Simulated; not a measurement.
Input:

```yaml
crystal:
  periodic: [false, false, false]
  atoms:
    - { symbol: Al, position_ang: [-1.367607, 0.769758, -1.34159] }
    - { symbol: Si, position_ang: [0.716744, 0.272893, -0.125679] }
    - { symbol: P, position_ang: [0.479865, -1.701717, 1.162711] }
    - { symbol: H, position_ang: [-1.940975, -0.296083, -2.416637] }
    - { symbol: H, position_ang: [-2.179373, 2.147122, -1.073329] }
    - { symbol: H, position_ang: [1.219343, 1.423271, 0.732896] }
    - { symbol: H, position_ang: [1.837292, -0.060896, -1.09755] }
    - { symbol: H, position_ang: [1.698598, -1.500939, 1.951307] }
    - { symbol: H, position_ang: [-0.375387, -1.099608, 2.19067] }
basis:
  gaussian: { orbitals: "6-31G" }
hamiltonian:
  xc: pbe
  dispersion: d4
neb:
  order_check: false
  images: 5
  f_tol: 0.2
  max_iterations: 60
  initial_path: idpp
  final_atoms:
    - { symbol: Al, position_ang: [-1.22402519, 0.57241311, -1.16128761] }
    - { symbol: Si, position_ang: [0.99991324, 0.49105969, -0.14302045] }
    - { symbol: P, position_ang: [0.87286947, -1.1332218, 1.59202713] }
    - { symbol: H, position_ang: [-1.61412806, -0.50173362, -2.31206084] }
    - { symbol: H, position_ang: [-2.36250453, 1.54565423, -0.5394185] }
    - { symbol: H, position_ang: [1.47442603, 1.7494199, 0.55704792] }
    - { symbol: H, position_ang: [2.13311954, 0.01278718, -1.02967331] }
    - { symbol: H, position_ang: [0.16740591, -2.15505579, 0.8107419] }
    - { symbol: H, position_ang: [-0.35857641, -0.6275219, 2.20844277] }
```

Command:

```bash
$ dft run input.yaml --threads 1 --pin off --max-ram 2048MiB --backend cpu --events-out ev --progress --plain --runs-dir out
```

Hardware: 1 thread of Intel(R) Xeon(R) Processor @ 2.50GHz (Skylake/Cascade Lake) (shared host).

Task: Roughly how long does this run take, and how much memory?

Result: 5.1 min, with a peak of 0.12 GiB, for 13 band iterations.
